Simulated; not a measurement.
The C1–C2 bond of C2H4 (SMILES C=C) is stretched (multiplicity 1, the rest rigid).
Geometry at rest (charge 0, multiplicity 1):
```xyz
6

C     -0.6620    -0.0050    -0.0185
C      0.6620     0.0050     0.0185
H     -1.2392     0.9118    -0.0078
H     -1.2238    -0.9303    -0.0610
H      1.2392    -0.9118     0.0078
H      1.2238     0.9303     0.0610
```

Correlated levels freeze the cores.

Programs: an electronic-structure code. Values without a source in brackets are computed.

Energies above the point at 1.325 Å (the B3LYP-D3(BJ) bond length), FIC-MRCISD+Q on CASSCF(4,4)/cc-pVDZ (kcal/mol): 23.20 at 1.192 Å; 5.53 at 1.457 Å; 174.68 at 4.239 Å.

### Question
Take the last value as the depth D of a Morse curve D(1 − e^(−a(R − R₀)))², fit a and R₀ to the two near points, and test it at 1.788 and 2.318 Å.

### Answer

With D = 174.7, both near points (counted from the curve's value at 1.325 Å) are met by a = 1.96 Å⁻¹ and R₀ = 1.352 Å, so k = 2Da² = 1345 kcal/(mol Å²). The curve then gives 57.2 and 125.6 kcal/mol; the level itself gives 59.7 and 135.8, so Morse is off by -2.5 and -10.2.
